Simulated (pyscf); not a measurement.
Single points on ωB97X-D3(BJ)/def2-SVP structures (PySCF, gas phase).

### Question
H₂N–Cr(=O)(=O)–OH (SMILES [NH2][Cr](=[O])(=[O])[OH]) + H₂O (SMILES O) -> O=Cr(=O)(OH)–OH (SMILES [O]=[Cr](=[O])([OH])[OH]) + NH₃ (SMILES N)
Surface: singlet. Broken: Cr–N, H–O. Formed: Cr–O, H–N. Give ΔE‡ and ΔE from ωB97M-D3(BJ)/def2-TZVP, relative to the separated reactants.

### Answer
ΔE‡ = 0.71 eV, ΔE = -0.18 eV. Zero-point energy shifts the barrier by +0.02 eV. It is a four-centre exchange, with an imaginary mode of 1028i cm⁻¹. On the product side the descent ends in an adduct with a Cr–N contact (not fully relaxed), 0.36 eV under the separated species and 1.22 eV under the saddle at ωB97X-D3(BJ)/def2-TZVP. What is counted as broken (Cr–N) persists as a longer contact in the product adduct; parting that adduct is a step of its own. This is the saddle that the search found; another between the same sides may lie lower.
